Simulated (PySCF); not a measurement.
**Frontier levels across methods**

Compound: C3H3N3.
Atom-mapped SMILES: `[cH:1]1[cH:2][n:3][n:4][cH:5][n:6]1` (hydrogens: H7 on C1; H8 on C2; H9 on C5)

Basis pcSseg-2 throughout (PySCF), one geometry. Isolated species at its PBE0-D3(BJ)/def2-SVP geometry, gas phase.

Problem. How do the orbital energies, the gap and the dipole change with the method?

Solution. 
| method | kind | HOMO (eV) | LUMO (eV) | gap (eV) | μ (D) | SCF cycles |
| --- | --- | --- | --- | --- | --- | --- |
| BLYP | GGA | -5.45 | -3.09 | 2.36 | 2.58 | 17 |
| OPBE | GGA | -5.48 | -3.15 | 2.33 | 2.50 | 15 |
| PBE | GGA | -5.53 | -3.24 | 2.29 | 2.56 | 17 |
| BP86 | GGA | -5.64 | -3.31 | 2.32 | 2.57 | 16 |
| LDA | LDA | -5.64 | -3.50 | 2.14 | 2.65 | 16 |
| B97-2 | global hybrid | -6.83 | -2.30 | 4.53 | 2.62 | 14 |
| mPW1PW91 | global hybrid | -7.15 | -2.26 | 4.89 | 2.64 | 14 |
| CAM-B3LYP | range-separated hybrid | -8.60 | -1.12 | 7.48 | 2.71 | 13 |
| BHandHLYP | global hybrid | -8.67 | -1.14 | 7.54 | 2.72 | 13 |
| wB97X-D | range-separated hybrid | -9.03 | -0.44 | 8.59 | 2.68 | 15 |
| LC-wPBE | range-separated hybrid | -9.92 | -0.05 | 9.86 | 2.73 | 15 |
| HF | Hartree–Fock | -10.97 | 1.59 | 12.56 | 2.79 | 13 |

The HOMO spans 5.52 eV, from BLYP down to HF, and the gap runs from 2.14 eV (LDA) to 12.56 eV (HF). Over the methods BLYP (0 %), OPBE (0 %), PBE (0 %), BP86 (0 %), LDA (0 %), B97-2 (21 %), mPW1PW91 (25 %), BHandHLYP (50 %), HF (100 %), a straight line through the gap against the share of exact exchange rises by 1.03 eV for each 10 % (correlation coefficient 1.000). The dipole ranges from 2.50 D (OPBE) to 2.79 D (HF). This basis has no diffuse functions.

The vertical ΔSCF ionisation energy at B3LYP/def2-SVPD is 9.32 eV; −ε(HOMO) comes closest to it with wB97X-D (9.03 eV).

Time and hardware: 13 timed runs behind this (inputs of 9 atoms) took 13 to 65 s of wall time each (median 36 s), on one thread of Arm Neoverse N1 or Arm Neoverse V1. Among them: HF/pcSseg-2 NMR shielding, 13 s; B97-2/pcSseg-2 NMR shielding, 23 s; wB97X-D/pcSseg-2 NMR shielding, 31 s; BP86/pcSseg-2 NMR shielding, 36 s; mPW1PW91/pcSseg-2 NMR shielding, 44 s; TDDFT B3LYP/def2-SVPD, 65 s. Each time covers all that its run computed. The hosts were shared with other jobs, which can slow a run.
